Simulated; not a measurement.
`C/C(O)=C\C=S` + HCl → `C/C(O)=C/Cl` + `C=S`  (substitution at a C–C bond)

Calculated with an electronic-structure code (gas phase, PBE0-D4/def2-TZVP geometries, no zero-point term in ΔE). CCSD(T)/CBS is the MP2 limit (def2-TZVPP, def2-QZVPP) plus CCSD(T) − MP2 in def2-TZVPP, frozen cores. This one scheme is used for every species. Double bonds are as drawn, so ΔE can hold a change between cis and trans. DFT in def2-TZVPP. B3LYP here is the variant with VWN-RPA as its local correlation; programs differ in this. Each species was taken in one conformer, which may not be the lowest.

| level | ΔE (kcal/mol) | difference from CCSD(T)/CBS |
| --- | --- | --- |
| revPBE-D4 | 18.5 | 3.6 |
| BLYP-D4 | 18.0 | 3.1 |
| B97M-V | 19.6 | 4.7 |
| B3LYP-D4 | 17.5 | 2.6 |
| ωB97M-V | 14.5 | -0.4 |
| BHLYP | 16.0 | 1.1 |
| LC-ωPBE | 14.0 | -0.9 |
| HF/def2-TZVPP | 14.3 | -0.6 |
| MP2/def2-TZVPP | 16.5 | 1.6 |
| SCS-MP2/def2-TZVPP | 14.8 | -0.1 |
| CCSD(T)/CBS | 14.9 | 0 |

Task: What do rigid-rotor, harmonic-oscillator terms from PBE0-D4/def2-TZVP frequencies (298.15 K, 1 bar) make of the CCSD(T)/CBS value? (Estimate.)

Result: Computed: ΔZPE = +0.9 kcal/mol, ΔH = +15.4 kcal/mol, ΔS = 16 J/(mol·K), ΔG = +14.3 kcal/mol.

Largest T1 diagnostic among the species: 0.017.

In def2-TZVPP, CCSD(T) changes the Hartree–Fock value by +0.7 kcal/mol (the triples alone add +0.7 kcal/mol) and MP2 changes it by +2.2 kcal/mol. From r2SCAN to r2SCAN0 (25 % exact exchange), in def2-TZVPP and without D4, ΔE moves by −1.1 kcal/mol. Leaving LDA and LC-ωPBE aside and taking each functional with its dispersion term where it has one, the values, not all of them listed here, spread over 5.3 kcal/mol, from ωB97X-V to B97M-V. LDA lies +2.2 kcal/mol from PBE without D4.

CCSD(T)/CBS has its own doubt, a few kJ/mol and more with outer-core shells, so smaller differences from it don't rank the levels.

Wall times of runs on species here (2 to 12 atoms): BLYP-D4/def2-TZVPP single point (4 runs), 0.2 to 2.9 s each; LC-wPBE/def2-TZVPP single point (3 runs), 0.75 to 3.2 s each; PBE0-D4/def2-TZVP relaxation (4 runs), 0.65 to 34 s each; PBE0-D4/def2-TZVP vibrational analysis (4 runs), 1.5 s to 3.6 min each. They ran on 2 to 4 threads of various Arm Neoverse and Intel Xeon processors (where recorded). Some hosts were shared, and the program was a development build.
